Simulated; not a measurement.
# Cost against result

The pair of HF (SMILES F, atoms 1–2) and C3H6 (SMILES C1CC1, atoms 3–11), both closed shells, in one local arrangement (a lower one may exist), relaxed at PBE0-D4/def2-TZVP:

```
atom    x (Å)    y (Å)    z (Å)
  F1  -1.9652   0.4709  -1.9809
  H2  -1.3203   0.3166  -1.3265
  C3  -0.1385  -0.7454   0.0937
  C4   0.2675   0.7147   0.0381
  C5   0.9595  -0.2301   0.9639
  H6  -1.0811  -0.9964   0.5645
  H7   0.1331  -1.3842  -0.7378
  H8  -0.4013   1.4482   0.4714
  H9   0.8132   1.0615  -0.8309
 H10   1.9732  -0.5213   0.7213
 H11   0.7599  -0.1342   2.0232
```

Interaction energies are counterpoise-corrected; the time is that of the whole pair.

Computed with an electronic-structure code (basis: as named in each row); correlated methods freeze the cores. B3LYP uses VWN-RPA correlation. Extrapolation: Hartree–Fock as exp(−7.88 √X), correlation as X^−2.97.

Times are rough, for one single point on 4 threads of a shared host (AMD EPYC 7B13).

The estimate by CCSD(T) at an estimated basis limit (MP2 extrapolated from triple and quadruple zeta, plus CCSD(T) − MP2 in triple zeta) is -4.65 kcal/mol.

```
   method        basis  time (s)  interaction energy (kcal/mol)  method less estimate
       HF       STO-3G   under 1                           3.83                  8.48
   PBE-D4       STO-3G   under 1                           0.82                  5.47
    SPW92     def2-SVP   under 1                          -6.82                 -2.16
 B3LYP-D4        6-31G   under 1                          -4.30                  0.36
   PBE-D4     def2-SVP   under 1                          -4.04                  0.61
  PBE0-D4     def2-SVP   under 1                          -3.99                  0.66
   PBE-D4  def2-TZVPPD         2                          -5.24                 -0.58
revPBE-D4  def2-TZVPPD         2                          -4.27                  0.38
  wB97M-V     def2-SVP         2                          -3.48                  1.17
  BLYP-D4  def2-TZVPPD         2                          -4.12                  0.53
  PBE0-D4  def2-TZVPPD         2                          -5.17                 -0.51
 B3LYP-D4  def2-TZVPPD         2                          -4.47                  0.18
 HSE06-D4  def2-TZVPPD         2                          -5.14                 -0.49
  CCSD(T)     def2-SVP         2                          -1.67                  2.98
r2SCAN-D4  def2-TZVPPD         3                          -5.65                 -1.00
   B2PLYP  def2-TZVPPD         5                          -3.97                  0.68
  wB97X-V  def2-TZVPPD         6                          -4.81                 -0.16
   B97M-V  def2-TZVPPD         6                          -4.67                 -0.02
  wB97M-V  def2-TZVPPD         6                          -4.84                 -0.19
      MP2  def2-QZVPPD        21                          -4.65                  0.00
  CCSD(T)  def2-TZVPPD       110                          -4.25                  0.40
```

T1 diagnostic: at most 0.011.
